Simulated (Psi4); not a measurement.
# BCl2 (SMILES Cl[B]Cl): UM06-L/def2-TZVP

Aim: the energy change on altering one bond length of BCl2 at UM06-L/def2-TZVP, from 2 runs. 

The calculation is run with Psi4 1.11.

**1. The structure to begin with**

BCl2 has 3 atoms, charge 0, and is taken as a doublet. SMILES: `Cl[B]Cl`. Geometry: relaxed at PBE0-D4/def2-TZVP.

Bond lengths: Cl1–B2 1.720 Å, B2–Cl3 1.720 Å. Angles: Cl1–B2–Cl3 125.4°.

**2. The energy at UM06-L/def2-TZVP**

The input, calc.py:

```python
import psi4

psi4.set_memory('1600 MB')
psi4.set_num_threads(1)
psi4.core.set_output_file('run.log', False)

mol = psi4.geometry("""
0 2
Cl
B 1 1.71951
Cl 2 1.719563 1 125.40165
units angstrom
symmetry c1
""")

options = {'reference': 'uks', 'puream': True, 'e_convergence': 1e-09, 'd_convergence': 1e-08, 'scf_type': 'pk', 'dft_radial_points': 99, 'dft_spherical_points': 590, 'maxiter': 100}
psi4.set_options(options)

result, w = psi4.energy('m06-l/def2-TZVP', molecule=mol, return_wfn=True)
psi4.oeprop(w, 'MULLIKEN_CHARGES', 'QUADRUPOLE', 'LOWDIN_CHARGES')
print(f'm06-l/def2-TZVP energy: {result:.10f} Eh')
```

Launch:

```bash
python calc.py
```

run.log:

```text
[...]
  Running in c1 symmetry.
[...]
  Nuclear repulsion =  102.359068775095409
[...]
  Multiplicity = 2
[...]
  Nalpha       = 20
  Nbeta        = 19
[...]
    Number of basis functions: 105
[...]
   @UKS iter   1:  -945.17612494144794   -3.30023e-02   4.47167e-03 ADIIS/DIIS
[...]
   @UKS iter  13:  -945.27271001754082   -4.66116e-12   3.14605e-09 DIIS
[...]
   @S^2 Observed:                7.552635841E-01
[...]
    Orbital Energies [Eh]
    ---------------------
    Alpha Occupied:
       1A   -101.201575     2A   -101.201567     3A     -9.432607
       4A     -9.432599     5A     -7.138785     6A     -7.138777
       7A     -7.133578     8A     -7.133570     9A     -7.132080
      10A     -7.132072    11A     -6.754810    12A     -0.847311
      13A     -0.817920    14A     -0.489849    15A     -0.419102
      16A     -0.369702    17A     -0.369454    18A     -0.326720
      19A     -0.311669    20A     -0.193040
    Alpha Virtual:
      21A     -0.096925    22A      0.048590    23A      0.082154
      24A      0.095274    25A      0.133220    26A      0.138727
[...]
  @UKS Final Energy:  -945.27271001754082
   => Energetics <=
    Nuclear Repulsion Energy =            102.3590687750954089
    One-Electron Energy =               -1507.4193255397894973
    Two-Electron Energy =                 520.3911168687105828
    DFT Exchange-Correlation Energy =     -60.6035701215573610
    Empirical Dispersion Energy =           0.0000000000000000
    VV10 Nonlocal Energy =                  0.0000000000000000
    Total Energy =                       -945.2727100175408168
[...]
 Multipole Moments:
 ------------------------------------------------------------------------------------
     Multipole            Electronic (a.u.)      Nuclear  (a.u.)        Total (a.u.)
 ------------------------------------------------------------------------------------
 L = 1.  Multiply by 2.5417464519 to convert [e a0] to [Debye]
 Dipole X            :         -0.3149349            0.4029300            0.0879950
 Dipole Y            :         -0.1624036            0.2079451            0.0455415
 Dipole Z            :          0.0000000            0.0000000            0.0000000
 Magnitude           :                                                    0.0990816
 L = 2.  Multiply by 1.3450342976 to convert [e a0^2] to [Debye ang]
 Quadrupole XX       :        -90.3451950           67.2823905          -23.0628044
 Quadrupole XY       :        111.1360605         -111.5908693           -0.4548088
[...]
  Mulliken Charges: (a.u.)
   Center  Symbol    Alpha    Beta     Spin     Total
       1    CL     8.59163  8.54585  0.04577 -0.13748
       2     B     2.81672  1.90827  0.90845  0.27501
       3    CL     8.59165  8.54588  0.04577 -0.13753
   Total alpha = 20.00000, Total beta = 19.00000, Total charge =  0.00000
  Lowdin Charges: (a.u.)
   Center  Symbol    Alpha    Beta     Spin     Total
       1    CL     8.23796  8.15710  0.08086  0.60493
       2     B     3.52403  2.68575  0.83828 -1.20978
       3    CL     8.23800  8.15714  0.08086  0.60485
[...]
```

Standard output:

```text
m06-l/def2-TZVP energy: -945.2727100175 Eh
```

It took 16 s on 1 thread of Intel Xeon 6975P-C (Granite Rapids), shared host; peak memory 0.65 GiB.

**3. The distorted shape**

The input, job.json:

```json
{
 "schema_name": "qcschema_input",
 "schema_version": 1,
 "molecule": {
  "schema_name": "qcschema_molecule",
  "schema_version": 2,
  "symbols": ["Cl", "B", "Cl"],
  "geometry": [0.1867314, -4.35819977, -0.3879381, -1.39194581, -1.57028682, -0.93010052, 0.15401268, 2.85556515, 0.40383447],
  "molecular_charge": 0,
  "molecular_multiplicity": 2,
  "fix_symmetry": "c1"
 },
 "driver": "energy",
 "model": {
  "method": "m06-l",
  "basis": "def2-TZVP"
 },
 "keywords": {
  "reference": "uks",
  "puream": true,
  "e_convergence": 1e-09,
  "d_convergence": 1e-08,
  "scf_type": "pk",
  "dft_radial_points": 99,
  "dft_spherical_points": 590,
  "maxiter": 100,
  "scf_properties": ["MAYER_INDICES", "DIPOLE", "WIBERG_LOWDIN_INDICES"]
 }
}
```

Launch:

```bash
psi4 --qcschema job.json -n 1 --memory 1600MB
```

stdout:

```text
[...]
  Running in c1 symmetry.
[...]
  Nuclear repulsion =   83.420253893477735
[...]
  Multiplicity = 2
[...]
  Nalpha       = 20
  Nbeta        = 19
[...]
    Number of basis functions: 105
[...]
   @UKS iter   1:  -945.10245158842815   -3.16592e-01   4.11669e-03 DIIS/ADIIS
[...]
   @UKS iter  17:  -945.18390572719920   -3.18323e-12   8.58349e-09 DIIS
[...]
   @S^2 Observed:                7.748915975E-01
[...]
    Orbital Energies [Eh]
    ---------------------
    Alpha Occupied:
       1A   -101.259682     2A   -101.148497     3A     -9.489909
       4A     -9.374195     5A     -7.195913     6A     -7.190619
       7A     -7.189826     8A     -7.085391     9A     -7.073878
      10A     -7.073608    11A     -6.829739    12A     -0.885074
      13A     -0.735714    14A     -0.518422    15A     -0.396797
      16A     -0.395249    17A     -0.345160    18A     -0.267443
      19A     -0.264932    20A     -0.257316
    Alpha Virtual:
      21A     -0.145143    22A     -0.109296    23A      0.038683
      24A      0.066866    25A      0.125247    26A      0.131062
[...]
  @UKS Final Energy:  -945.18390572719920
   => Energetics <=
    Nuclear Repulsion Energy =             83.4202538934777351
    One-Electron Energy =               -1469.5752141106918316
    Two-Electron Energy =                 501.4057190365999759
    DFT Exchange-Correlation Energy =     -60.4346645465851751
    Empirical Dispersion Energy =           0.0000000000000000
    VV10 Nonlocal Energy =                  0.0000000000000000
    Total Energy =                       -945.1839057271992033
[...]
 Multipole Moments:
 ------------------------------------------------------------------------------------
     Multipole            Electronic (a.u.)      Nuclear  (a.u.)        Total (a.u.)
 ------------------------------------------------------------------------------------
 L = 1.  Multiply by 2.5417464519 to convert [e a0] to [Debye]
 Dipole X            :         -0.8566484            0.5538828           -0.3027656
 Dipole Y            :         -1.9617542            0.2503788           -1.7113755
 Dipole Z            :          0.0000000            0.0000000            0.0000000
 Magnitude           :                                                    1.7379508
[...]
```

The result, in JSON:

```text
{
 "driver": "energy",
 "model": {
  "method": "m06-l",
  "basis": "def2-TZVP"
 },
 "success": true,
 "return_result": -945.1839057271992,
 "properties": {
  "calcinfo_nbasis": 105,
  "calcinfo_nmo": 105,
  "calcinfo_nalpha": 20,
  "calcinfo_nbeta": 19,
  "calcinfo_natom": 3,
  "nuclear_repulsion_energy": 83.42025389347774,
  "return_energy": -945.1839057271992,
  "scf_one_electron_energy": -1469.5752141106918,
  "scf_two_electron_energy": 501.4057190366,
  "scf_xc_energy": -60.434664546585175,
  "scf_dipole_moment": [-0.30276557719634756, -1.7113754638696843, 8.81338287439511e-15],
  "scf_total_energy": -945.1839057271992,
  "scf_iterations": 17
 }
}
```

Run time: 19 s. Hardware: 1 thread of Intel Xeon 6975P-C (Granite Rapids), shared host; peak memory 0.65 GiB.

**4. Summary of results**

At UM06-L/def2-TZVP:

| quantity | value |
| --- | --- |
| first shape: total energy | -945.27271 Eh |
| first shape: dipole moment | 0.25 D |
| first shape: HOMO energy (highest over α and β) | -5.25 eV |
| first shape: LUMO energy (lowest over α and β) | -2.64 eV |
| first shape: ⟨S²⟩ | 0.755 |
| distorted shape: total energy | -945.18391 Eh |
| distorted shape: dipole moment | 4.42 D |
| distorted shape: HOMO energy (highest over α and β) | -6.90 eV |
| distorted shape: LUMO energy (lowest over α and β) | -5.00 eV |
| distorted shape: ⟨S²⟩ | 0.775 |
| energy change with the B2–Cl3 bond stretched from 1.720 to 2.579 Å | 2.416 eV |

In words: With the B2–Cl3 bond stretched from 1.720 to 2.579 Å the energy rises by 2.42 eV (233 kJ/mol). The first shape isn't relaxed at this level, so the change isn't measured from a minimum. Mulliken charges (first shape) run from -0.14 on Cl3 to +0.28 on B2; they depend strongly on the basis.
